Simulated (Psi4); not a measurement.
**H3O+ (SMILES [OH3+]): CAM-B3LYP/6-311+G(d,p) (sweep point 7)**

Aim: the vertical ionisation energy of H3O+ at CAM-B3LYP/6-311+G** (sweep point 7), from 2 runs. 

The results are computed with Psi4 1.11.

### Step 1. The structure to begin with

The species is H3O+ (4 atoms), meant as a singlet with charge +1. SMILES: `[OH3+]`. The shape is that of a GFN2-xTB optimisation.

Bond lengths: O1–H2 0.983 Å, O1–H3 0.983 Å, O1–H4 0.984 Å. Angles: H2–O1–H3 112.0°, H2–O1–H4 112.0°, H3–O1–H4 112.0°.

### Step 2. The energy at CAM-B3LYP/6-311+G(d,p) (sweep point 7)

Contents of input.in:

```
memory 1600 MB

molecule geom {
  1 1
  O      0.196050    -0.061020    -0.056900
  H      0.214230     0.919440     0.016470
  H     -0.413410    -0.366620    -0.765680
  H      0.003130    -0.491800     0.806120
  units angstrom
  symmetry c1
}

set globals {
  puream true
  scf_type pk
  dft_radial_points 99
  dft_spherical_points 590
}

energy("cam-b3lyp/6-311+G**")
```

Started as:

```console
psi4 -n 1 input.in input.out
```

input.out:

```text
[...]
  Running in c1 symmetry.
[...]
  Nuclear repulsion =   13.886771327638634
[...]
  Multiplicity = 1
[...]
  Nalpha       = 5
  Nbeta        = 5
[...]
    Number of basis functions: 40
[...]
   @RKS iter   1:   -76.63646743242334    1.40966e-01   1.11646e-02 DIIS/ADIIS
[...]
   @RKS iter   7:   -76.70139175344733   -1.60102e-09   1.93698e-07 DIIS
[...]
    Orbital Energies [Eh]
    ---------------------
    Doubly Occupied:
       1A    -19.634419     2A     -1.534990     3A     -1.011404
       4A     -1.011295     5A     -0.818612
[...]
  @RKS Final Energy:   -76.70139175344733
   => Energetics <=
    Nuclear Repulsion Energy =             13.8867713276386340
    One-Electron Energy =                -128.4524561149222279
    Two-Electron Energy =                  44.7411670276176210
    DFT Exchange-Correlation Energy =      -6.8768739937813512
    Empirical Dispersion Energy =           0.0000000000000000
    VV10 Nonlocal Energy =                  0.0000000000000000
    Total Energy =                        -76.7013917534473251
[...]
 Multipole Moments:
 ------------------------------------------------------------------------------------
     Multipole            Electronic (a.u.)      Nuclear  (a.u.)        Total (a.u.)
 ------------------------------------------------------------------------------------
 L = 1.  Multiply by 2.5417464519 to convert [e a0] to [Debye]
 Dipole X            :         -0.0204816           -0.6180902           -0.6385719
 Dipole Y            :          0.0063644            0.1923788            0.1987433
 Dipole Z            :          0.0059537            0.1793975            0.1853512
 Magnitude           :                                                    0.6939942
[...]
```

Wall time 4.5 s (1 thread of Intel Xeon Platinum 8488C (Sapphire Rapids), shared host); peak memory 0.48 GiB.

### Step 3. Doublet [H3O]2+, same level

Contents of input.in:

```
memory 1600 MB

molecule system {
  2 2
  O      0.196050    -0.061020    -0.056900
  H      0.214230     0.919440     0.016470
  H     -0.413410    -0.366620    -0.765680
  H      0.003130    -0.491800     0.806120
  symmetry c1
}

set basis 6-311+G**
set reference uks
set puream true
set scf_type pk
set dft_radial_points 99
set dft_spherical_points 590
set maxiter 150

e, wfn = energy("cam-b3lyp", return_wfn=True)
print_variables()
```

Started as:

```console
psi4 input.in input.out -n 1
```

input.out:

```text
[...]
  Running in c1 symmetry.
[...]
  Nuclear repulsion =   13.886771327638634
[...]
  Multiplicity = 2
[...]
  Nalpha       = 5
  Nbeta        = 4
[...]
    Number of basis functions: 40
[...]
   @UKS iter   1:   -75.75477001528574    1.02266e+00   6.01884e-03 ADIIS/DIIS
[...]
   @UKS iter   7:   -75.78889701713408   -1.06246e-07   8.68779e-07 DIIS
[...]
   @S^2 Observed:                7.523163909E-01
[...]
    Orbital Energies [Eh]
    ---------------------
    Alpha Occupied:
       1A    -20.235564     2A     -2.074905     3A     -1.514100
       4A     -1.513988     5A     -1.425684
    Alpha Virtual:
       6A     -0.562996     7A     -0.477198     8A     -0.477065
       9A     -0.337312    10A     -0.311781    11A     -0.311779
      12A     -0.251298    13A     -0.063256    14A     -0.057155
      15A     -0.057067    16A      0.245728    17A      0.245795
      18A      0.264946    19A      0.464721    20A      0.464819
      21A      0.571033    22A      0.847012    23A      1.039627
      24A      1.059118    25A      1.059151    26A      1.319779
[...]
  @UKS Final Energy:   -75.78889701713408
   => Energetics <=
    Nuclear Repulsion Energy =             13.8867713276386340
    One-Electron Energy =                -122.8633553580345961
    Two-Electron Energy =                  39.8109715701701035
    DFT Exchange-Correlation Energy =      -6.6232845569082039
    Empirical Dispersion Energy =           0.0000000000000000
    VV10 Nonlocal Energy =                  0.0000000000000000
    Total Energy =                        -75.7888970171340759
[...]
 Multipole Moments:
 ------------------------------------------------------------------------------------
     Multipole            Electronic (a.u.)      Nuclear  (a.u.)        Total (a.u.)
 ------------------------------------------------------------------------------------
 L = 1.  Multiply by 2.5417464519 to convert [e a0] to [Debye]
 Dipole X            :          0.0220162           -0.6180902           -0.5960740
 Dipole Y            :         -0.0069894            0.1923788            0.1853895
 Dipole Z            :         -0.0062805            0.1793975            0.1731170
 Magnitude           :                                                    0.6477986
[...]
```

Wall time 6.6 s (1 thread of Intel Xeon Platinum 8488C (Sapphire Rapids), shared host); peak memory 0.48 GiB.

### Step 4. What came out

At CAM-B3LYP/6-311+G** (sweep point 7):

| quantity | value |
| --- | --- |
| singlet H3O+: total energy | -76.70139 Eh |
| singlet H3O+: HOMO energy | -22.28 eV |
| singlet H3O+: LUMO energy | -6.30 eV |
| singlet H3O+: HOMO–LUMO gap | 15.97 eV |
| doublet [H3O]2+: total energy | -75.78890 Eh |
| doublet [H3O]2+: HOMO energy (highest over α and β) | -38.79 eV |
| doublet [H3O]2+: LUMO energy (lowest over α and β) | -27.39 eV |
| doublet [H3O]2+: ⟨S²⟩ | 0.752 |
| vertical ionisation energy (to the doublet dication) | 24.830 eV |

What this shows: The vertical ionisation energy comes to 24.83 eV (2396 kJ/mol). −ε(HOMO) before ionisation, 22.28 eV, is 2.55 eV below this ionisation energy.
